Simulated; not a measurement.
Input (r2SCANh/def2-TZVPD):

Input:
```yaml
crystal:
  periodic: [false, false, false]
  atoms:
    - {symbol: C, position_ang: [-0.00000000, -0.00000000, -0.16050164]}
    - {symbol: H, position_ang: [0.00000000, 0.00000000, 0.96300985]}
basis:
  gaussian:
    orbitals: def2-TZVPD
hamiltonian:
  xc: {name: r2SCANh}
magnetization: {spin_polarized: true, initial_magnetization: 1}
output: {forces: true}
```

Output:

```
Functional definition: r2SCANh
integrals: 0.00 GiB planned
225 factors; their error is unknown
mean field: 0.09 GiB planned
mean field evaluation 1: about -1046.2216 eV, gradient 8.4e0 eV
mean field evaluation 2: about -1046.4481 eV, gradient 5.4e0 eV
mean field evaluation 4: about -1046.6128 eV, gradient 1.2e-1 eV
mean field evaluation 8: about -1046.6003 eV, gradient 1.8e-2 eV
mean field evaluation 16: about -1046.6520 eV, gradient 6.0e-1 eV
mean field evaluation 32: about -1046.6002 eV, gradient 2.1e-1 eV
mean field -1046.67060713 eV, -38.4644353532 hartree, gradient 2.5e-5 eV, S^2 1.072147; 5 other end points of the search recorded, 0 dependent functions left out
the calculation of the forces begins
reference -1046.67061579 eV, -38.4644356713 hartree; 4, 3 occupied and 42, 43 virtual orbitals, 225 factors
Total energy: -1046.67061579 eV, -38.4644356713 hartree
Atom 0 at    -0.000000    -0.000000    -0.160502 Å, force     0.000000     0.000002     0.210576 eV/Å
Atom 1 at     0.000000     0.000000     0.963010 Å, force    -0.000000    -0.000002    -0.210576 eV/Å
Dipole moment:    -0.000000    -0.019160     0.273508 e Å
```

The determinant is spin-contaminated: <S^2> is 1.07 against 0.75 for a pure state. It also breaks the spatial symmetry of the CH radical: the dipole component across the bond (-0.019 e Å) is an artefact of this solution and is zero by symmetry in the real molecule. The nearly pure doublet (<S^2> 0.756) lies higher, at -1046.6003 eV, and is a saddle point with respect to orbital rotations at this level.
